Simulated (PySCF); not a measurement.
Compound: C4H3ClO.
SMILES: `CC#CC(=O)Cl`

Computed, not measured: EOM-IP-CCSD/aug-cc-pVDZ in PySCF, restricted Hartree–Fock reference, frozen core, non-relativistic, gas phase, PBE0-D3(BJ)/def2-SVP geometry.

Hartree–Fock orbital energies give these Koopmans values (eV): HOMO 11.23, HOMO-1 11.41, HOMO-2 12.81, HOMO-3 12.82, HOMO-4 13.31, HOMO-5 16.50, HOMO-6 16.85, HOMO-7 16.98.

What vertical ionisation energies does EOM-IP-CCSD give?

| leading hole (HF orbital) | Koopmans (eV) | EOM-IP-CCSD (eV) | change (eV) | one-hole share |
| --- | --- | --- | --- | --- |
| HOMO | 11.23 | 10.68 | -0.55 | 0.95 |
| HOMO-1 | 11.41 | 11.13 | -0.28 | 0.96 |
| HOMO-3 | 12.82 | 11.23 | -1.59 | 0.95 |
| HOMO-2 | 12.81 | 11.84 | -0.97 | 0.95 |
| HOMO-4 | 13.31 | 12.21 | -1.10 | 0.95 |
| HOMO-5 | 16.50 | 15.28 | -1.22 | 0.91 |
| HOMO-6 | 16.85 | 15.71 | -1.14 | 0.95 |
| HOMO-7 | 16.98 | 15.81 | -1.17 | 0.94 |

Does the order of the lines follow the orbital energies?

No: the HOMO-3 hole (11.23 eV) falls below the HOMO-2 hole (11.84 eV). The corrections run from -1.59 to -0.28 eV, with a mean of -1.00 eV over the 8 lines; no line lies above its Koopmans value. Koopmans values leave out both the relaxation of the orbitals and the change in correlation energy.

At what kinetic energies would He II light (40.81 eV) eject these electrons?

30.13 eV (HOMO), 29.68 eV (HOMO-1), 29.58 eV (HOMO-3), 28.97 eV (HOMO-2), 28.60 eV (HOMO-4), 25.53 eV (HOMO-5), 25.10 eV (HOMO-6), 25.00 eV (HOMO-7).

What total energy has the lowest final state, and which wavelength reaches it?

E(CCSD) + ionisation energy = -688.45315 + 0.39232 = -688.06083 Eh, at the geometry of the initial state. The threshold wavelength is 1239.84 eV nm/10.68 eV = 116.1 nm.

Lines less than 0.15 eV apart could change places at a higher level. One root was sought for each valence orbital with −ε under 21 eV, eight at most, so deeper holes and satellites are missing; no vibrational structure.

Timing: the PySCF run behind this (9 atoms in its input) needed 6.6 min of wall time on one thread of Intel Xeon Platinum 8259CL, with a peak memory of 3 GiB. The host was shared, so the time is rough.
